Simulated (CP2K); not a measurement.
# AM1 run of SiNH4O (SMILES N[SiH]O)

What is the energy difference between two shapes of SiNH4O at AM1? 

The calculation is run with CP2K 2026.2.

3 further runs of the same task are left out: 1 that didn't finish, 2 set aside as unsound or not needed.

### Step 1. The molecule

The species is SiNH4O (7 atoms), meant as a doublet with charge 0. As SMILES, `N[SiH]O`. The shape is that of a PBE0-D4/def2-TZVP optimisation. This is one conformer, not always the lowest.

Bond lengths: N1–Si2 1.722 Å, Si2–O3 1.649 Å, N1–H4 1.009 Å, N1–H5 1.009 Å, Si2–H6 1.500 Å, O3–H7 0.961 Å. Angles: N1–Si2–O3 109.4°, N1–Si2–H6 104.3°, O3–Si2–H6 112.7°, Si2–N1–H4 120.5°, Si2–N1–H5 118.7°, Si2–O3–H7 115.8°, H4–N1–H5 110.8°.

### Step 2. Energy and gradient at AM1

molecule.pdb reads:

```
HETATM    1 N    MOL A   1      -0.695   0.548  -0.575  1.00  0.00           N
HETATM    2 Si   MOL A   1       0.293   0.159   0.781  1.00  0.00          SI
HETATM    3 O    MOL A   1       1.623  -0.672   0.270  1.00  0.00           O
HETATM    4 H    MOL A   1      -0.356   1.168  -1.295  1.00  0.00           H
HETATM    5 H    MOL A   1      -1.686   0.673  -0.433  1.00  0.00           H
HETATM    6 H    MOL A   1      -0.599  -0.662   1.665  1.00  0.00           H
HETATM    7 H    MOL A   1       1.481  -1.282  -0.459  1.00  0.00           H
END
```

molecule.inp reads:

```
&force_eval
 method Quickstep
 &dft
  multiplicity 2
  uks T
  # Quickstep
  &qs
   method AM1
   eps_default 1.0E-10
   &se
    &coulomb
     cutoff [angstrom] 50
     rc_range [angstrom] 0
    &end
    &exchange
     cutoff [angstrom] 50
     rc_range [angstrom] 0
    &end
   &end
  &end
  # isolated system
  &poisson
   periodic NONE
   poisson_solver ANALYTIC
  &end
  &scf
   scf_guess ATOMIC
   eps_scf 1.0E-06
   max_scf 150
   added_mos 8
   &diagonalization
    algorithm STANDARD
   &end
   &mixing
    method DIRECT_P_MIXING
    alpha 0.4
   &end
  &end
  # extra output
  &print
   &moments
    periodic F
    reference COM
    max_moment 1
   &end
   &mo ON
    energies T
    occupation_numbers T
    ndigits 6
    &each
     qs_scf 0
    &end
    add_last NUMERIC
   &end
   &hirshfeld OFF
   &end
  &end
 &end
 &subsys
  # vacuum box
  &cell
   abc 15.3 14.5 15
   periodic NONE
  &end
  &topology
   coord_file_name molecule.pdb
   coord_file_format PDB
   conn_file_format OFF
   &center_coordinates
   &end
  &end
 &end
 &print
  &forces ON
  &end
 &end
&end

&global
 project molecule
 run_type ENERGY_FORCE
 print_level MEDIUM
&end
```

Launch:

```
$ OMP_NUM_THREADS=1 cp2k.psmp molecule.inp > molecule.out
```

Log:

```text
CP2K| version string:                                       CP2K version 2026.2
[...]
 GLOBAL| Method name                                                        CP2K
[...]
 GLOBAL| Run type                                                   ENERGY_FORCE
[...]
 *** WARNING in qs_environment.F:2191 :: More ADDED_MOs requested for beta ***
 *** spin than available.                                                  ***
 *** WARNING in qs_environment.F:2210 :: More added MOs requested than     ***
 *** available. The full set of unoccupied MOs will be used. Use           ***
 *** 'ADDED_MOS -1' to always use all available MOs and to get rid of this ***
[...]
                             - Atoms:                                          7
[...]
                             - Spherical basis functions:                     16
[...]
 Number of electrons:                                                         10
[...]
     1 P_Mix/Diag. 0.40E+00    0.0     0.40955683       -20.1724809680 -2.02E+01
[...]
    18 DIIS/Diag.  0.27E-06    0.0     0.00000093       -24.5233515129 -1.93E-11
  *** SCF run converged in    18 steps ***
  Core-core repulsion energy [eV]:                            892.76189544149008
  Core Hamiltonian energy [eV]:                             -1104.44079580630978
  Two-electron integral energy [eV]:                         -911.27086220406488
  Electronic energy [eV]:                                   -1560.07622690834228
  Total energy [eV]:                                         -667.31433146685208
  Atomic reference energy [eV]:                               664.31523927697867
  Heat of formation [kcal/mol]:                               -69.16071437644041
[...]
 SE_DIPOLE| Moment [Debye]          1.35922071      -1.26314936       0.86291283
 SE_DIPOLE| Derivative [a.u.]       0.00000000       0.00000000       0.00000000
 ENERGY| Total FORCE_EVAL ( QS ) energy [hartree]            -24.523351512905762
 FORCES| Atomic forces [hartree/bohr]
 FORCES|   Atom     x               y               z               |f|
 FORCES|      1 -3.09030232E-03  2.61787654E-02  9.84310175E-03   2.81383080E-02
 FORCES|      2 -7.98704385E-02  2.46987064E-02  1.48088675E-02   8.49035664E-02
 FORCES|      3  6.10351424E-02 -4.23872933E-02 -2.79558215E-02   7.93945791E-02
 FORCES|      4 -7.66139926E-03 -1.48643394E-02  8.79931849E-03   1.88963920E-02
 FORCES|      5  1.56844787E-02 -5.00154995E-03 -8.35204286E-03   1.84600919E-02
 FORCES|      6  9.09350199E-03  8.07988065E-03 -2.22877356E-03   1.23670401E-02
 FORCES|      7  4.80901696E-03  3.29583024E-03  5.08535019E-03   7.73627349E-03
 FORCES| Sum     5.34294831E-16  1.24900090E-16 -5.72458747E-16
 FORCES| Total atomic force                                       7.92956503E-16
[...]
```

Wall time 1.1 s (1 thread of Intel Xeon Platinum 8488C (Sapphire Rapids), shared host); peak memory 0.18 GiB.

### Step 3. The distorted shape at the same level

molecule.pdb reads:

```
HETATM    1 N    MOL A   1      -0.678   0.525  -0.542  1.00  0.00           N
HETATM    2 Si   MOL A   1       0.389   0.194   0.796  1.00  0.00          SI
HETATM    3 O    MOL A   1       1.565  -0.656   0.229  1.00  0.00           O
HETATM    4 H    MOL A   1      -0.316   1.130  -1.328  1.00  0.00           H
HETATM    5 H    MOL A   1      -1.736   0.604  -0.429  1.00  0.00           H
HETATM    6 H    MOL A   1      -0.684  -0.659   1.729  1.00  0.00           H
HETATM    7 H    MOL A   1       1.542  -1.273  -0.490  1.00  0.00           H
END
```

calc.inp reads:

```
&GLOBAL
   PROJECT_NAME calc
   RUN_TYPE ENERGY_FORCE
   PRINT_LEVEL MEDIUM
&END GLOBAL

&FORCE_EVAL
   METHOD QUICKSTEP
   &DFT
      MULTIPLICITY 2
      UNRESTRICTED_KOHN_SHAM T
      &QS
         METHOD AM1
         EPS_DEFAULT 1.0E-10
         &SE
            &COULOMB
               CUTOFF [angstrom] 50
               RC_RANGE [angstrom] 0
            &END COULOMB
            &EXCHANGE
               CUTOFF [angstrom] 50
               RC_RANGE [angstrom] 0
            &END EXCHANGE
         &END SE
      &END QS
      &POISSON
         PERIODIC NONE
         POISSON_SOLVER ANALYTIC
      &END POISSON
      # self-consistent field
      &SCF
         SCF_GUESS ATOMIC
         EPS_SCF 1.0E-06
         MAX_SCF 150
         ADDED_MOS 8
         &DIAGONALIZATION
            ALGORITHM STANDARD
         &END DIAGONALIZATION
         &MIXING
            METHOD DIRECT_P_MIXING
            ALPHA 0.4
         &END MIXING
      &END SCF
      &PRINT
         &MOMENTS
            PERIODIC F
            REFERENCE COM
            MAX_MOMENT 1
         &END MOMENTS
         &MO ON
            ENERGIES T
            OCCUPATION_NUMBERS T
            NDIGITS 6
            &EACH
               QS_SCF 0
            &END EACH
            ADD_LAST NUMERIC
         &END MO
         &HIRSHFELD OFF
         &END HIRSHFELD
      &END PRINT
   &END DFT
   &SUBSYS
      # box in angstrom
      &CELL
         ABC 15.3 14.4 15.1
         PERIODIC NONE
      &END CELL
      &TOPOLOGY
         COORD_FILE_NAME molecule.pdb
         COORD_FILE_FORMAT PDB
         CONN_FILE_FORMAT OFF
         &CENTER_COORDINATES
         &END CENTER_COORDINATES
      &END TOPOLOGY
   &END SUBSYS
   &PRINT
      &FORCES ON
      &END FORCES
   &END PRINT
&END FORCE_EVAL
```

Launch:

```
$ OMP_NUM_THREADS=1 cp2k.psmp -i calc.inp > calc.out 2>&1
```

Log:

```text
CP2K| version string:                                       CP2K version 2026.2
[...]
 GLOBAL| Method name                                                        CP2K
[...]
 GLOBAL| Run type                                                   ENERGY_FORCE
[...]
 *** WARNING in qs_environment.F:2191 :: More ADDED_MOs requested for beta ***
 *** spin than available.                                                  ***
 *** WARNING in qs_environment.F:2210 :: More added MOs requested than     ***
 *** available. The full set of unoccupied MOs will be used. Use           ***
 *** 'ADDED_MOS -1' to always use all available MOs and to get rid of this ***
[...]
                             - Atoms:                                          7
[...]
                             - Spherical basis functions:                     16
[...]
 Number of electrons:                                                         10
[...]
     1 P_Mix/Diag. 0.40E+00    0.0     0.41174862       -20.1895327130 -2.02E+01
[...]
    20 DIIS/Diag.  0.23E-06    0.0     0.00000074       -24.4833556292 -7.55E-12
  *** SCF run converged in    20 steps ***
  Core-core repulsion energy [eV]:                            897.36429173212912
  Core Hamiltonian energy [eV]:                             -1106.70516030797421
  Two-electron integral energy [eV]:                         -913.77023909458183
  Electronic energy [eV]:                                   -1563.59027985526518
  Total energy [eV]:                                         -666.22598812313606
  Atomic reference energy [eV]:                               664.31523927697867
  Heat of formation [kcal/mol]:                               -44.06291865265573
[...]
 SE_DIPOLE| Moment [Debye]          0.54744303      -1.22903769       0.99620545
 SE_DIPOLE| Derivative [a.u.]       0.00000000       0.00000000       0.00000000
 ENERGY| Total FORCE_EVAL ( QS ) energy [hartree]            -24.483355629214905
 FORCES| Atomic forces [hartree/bohr]
 FORCES|   Atom     x               y               z               |f|
 FORCES|      1 -2.15383897E-02  4.37952718E-02 -7.17822250E-03   4.93300612E-02
 FORCES|      2 -1.75814399E-01  5.27365993E-02  5.27901650E-02   1.90993857E-01
 FORCES|      3  1.29004307E-01 -8.50622709E-02 -4.90914272E-02   1.62134726E-01
 FORCES|      4 -2.46582614E-02 -3.11888889E-02  3.45308599E-02   5.26607723E-02
 FORCES|      5  5.95331303E-02 -4.15076018E-03 -1.07308026E-02   6.06347470E-02
 FORCES|      6  3.37953914E-02  2.48776817E-02 -1.89160655E-02   4.60309142E-02
 FORCES|      7 -3.21778455E-04 -1.00763275E-03 -1.40450706E-03   1.75826768E-03
 FORCES| Sum    -3.19189120E-16 -5.55111512E-17 -1.49186219E-16
 FORCES| Total atomic force                                       3.56678721E-16
[...]
```

Wall time 1.1 s (1 thread of Intel Xeon Platinum 8488C (Sapphire Rapids), shared host); peak memory 0.18 GiB.

### Step 4. What came out

At AM1:

| quantity | value |
| --- | --- |
| first shape: total energy | -24.52335 Eh |
| first shape: dipole moment | 2.05 D |
| first shape: HOMO energy (highest over α and β) | -8.06 eV |
| first shape: LUMO energy (lowest over α and β) | -0.09 eV |
| first shape: heat of formation at this unrelaxed shape | -69.2 kcal/mol |
| first shape: largest force on an atom | 4.366 eV/Å |
| distorted shape: total energy | -24.48336 Eh |
| distorted shape: dipole moment | 1.67 D |
| distorted shape: HOMO energy (highest over α and β) | -8.03 eV |
| distorted shape: LUMO energy (lowest over α and β) | -0.04 eV |
| distorted shape: heat of formation at this unrelaxed shape | -44.1 kcal/mol |
| distorted shape: largest force on an atom | 9.821 eV/Å |
| energy change with the atoms displaced | 1.088 eV |

With the atoms displaced the energy rises by 1.09 eV (105 kJ/mol). The first shape isn't relaxed at this level, so the change isn't measured from a minimum. The largest force (first shape) is 4.37 eV/Å: the shape isn't a stationary point for this species at this level.
